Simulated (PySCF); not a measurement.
Identify the unknown among the candidates.

| technique | computed result |
| --- | --- |
| 13C NMR | chemical shifts (computed TMS as zero) by class: 176.1 (1 C), 80.6 (1 C), 28.8 (3 C), 25.0 (1 C) ppm [GIAO PBE0/pcSseg-1] |
| 1H NMR | chemical shifts (computed TMS as zero) by class: 2.06 (3 H), 1.52 (9 H) ppm [GIAO PBE0/pcSseg-1] |
| NMR, other nuclei | isotropic shieldings of nuclei other than C and H, by class: -107 (1 O), 83 (1 O) ppm [GIAO PBE0/pcSseg-1] |
| Dipole | 1.91 D [PBE0/pcSseg-1] |
| Rotational structure | rotational constants A, B, C: 3.327, 1.452, 1.310 GHz [GFN2-xTB] |

Electronic properties: PySCF, gas phase, density fitting. Levels stand in brackets. Isolated species at its GFN2-xTB geometry (one conformer only). Each NMR value is the plain mean over a class of atoms that symmetry, rotation or inversion makes alike.

Problem. Which candidate is it?
A. `CC(=O)OC(C)(C)C`
B. `O=C(O)CC(=O)O`
C. `C=COCCCC`
D. `CCc1ccco1`

Solution. A. It is `CC(=O)OC(C)(C)C`. Numbering: `[CH3:1][C:2](=[O:3])[O:4][C:5]([CH3:6])([CH3:7])[CH3:8]`. Its formula, C6H12O2, gives 1 degree of unsaturation: 0 rings and 1 π bond in the structure found. 6 carbons fall into 4 classes; from least to most shielded: ester carbonyl carbon [C2] (176.1 ppm), sp3 carbon bound to oxygen [C5] (80.6 ppm), methyl carbon [C6/C7/C8] (28.8 ppm, 3 C, up to 6.4 ppm apart in this geometry), methyl carbon next to a carbonyl [C1] (25.0 ppm). Hydrogen classes from least to most shielded: 3 H on a methyl carbon next to a carbonyl, C1 (2.06 ppm), 9 H on 3 methyl carbons, C6/C7/C8 (1.52 ppm, a mean of values up to 2.2 ppm apart in this geometry). The other shieldings belong to: -107 ppm, ester carbonyl oxygen [O3]; 83 ppm, ester single-bonded oxygen [O4]. By its constants the optimised geometry is an asymmetric top.

The others, at the same levels:
- `C=COCCCC` fails: it has 6 carbon classes against 4; its computed 13C shifts are 160.2 (1 C), 86.6 (1 C), 70.2 (1 C), 36.4 (1 C), 22.7 (1 C), 16.9 (1 C) ppm, 1H shifts are 6.78 (1 H), 4.12 (1 H), 4.04 (1 H), 3.60 (2 H), 1.73 (2 H), 1.23 (2 H), 1.14 (3 H) ppm and rotational constant A is 10.715 GHz (against 3.327 GHz).
- `O=C(O)CC(=O)O` fails: it has 4 hydrogens where the 1H data count 12; its computed 13C shifts are 170.7 (2 C), 43.5 (1 C) ppm, 1H shifts are 6.28 (2 H), 3.45 (2 H) ppm and rotational constant A is 4.995 GHz (against 3.327 GHz).
- `CCc1ccco1` fails: it has 8 hydrogens where the 1H data count 12; its computed 13C shifts are 163.8 (1 C), 145.2 (1 C), 117.6 (1 C), 112.2 (1 C), 26.9 (1 C), 19.1 (1 C) ppm, 1H shifts are 7.42 (1 H), 6.57 (1 H), 6.32 (1 H), 2.73 (2 H), 1.21 (3 H) ppm and rotational constant A is 6.701 GHz (against 3.327 GHz).

Each candidate is one conformer, not necessarily the lowest. Dipoles, sizes and rotational constants follow the conformer. The torsions of the flexible species, by atom-mapped SMILES:
- `[CH3:1][C:2](=[O:3])[O:4][C:5]([CH3:6])([CH3:7])[CH3:8]`: C1–C2–O4–C5 -179°, C2–O4–C5–C6 180°
- `[CH2:1]=[CH:2][O:3][CH2:4][CH2:5][CH2:6][CH3:7]`: C1–C2–O3–C4 0°, C2–O3–C4–C5 180°, O3–C4–C5–C6 180°, C4–C5–C6–C7 180°
- `[O:1]=[C:2]([OH:3])[CH2:4][C:5](=[O:6])[OH:7]`: O1–C2–C4–C5 74°, C2–C4–C5–O6 74°, H–O3–C2–O1 -2°, H–O7–C5–C4 177°
- `[CH3:1][CH2:2][c:3]1[cH:4][cH:5][cH:6][o:7]1`: C1–C2–C3–C4 -95°

Time and hardware: 4 timed runs behind this (PBE0/pcSseg-1 NMR shielding; inputs of 11 to 20 atoms) took 9.6 to 23 s of wall time each, on one thread (processor not recorded).
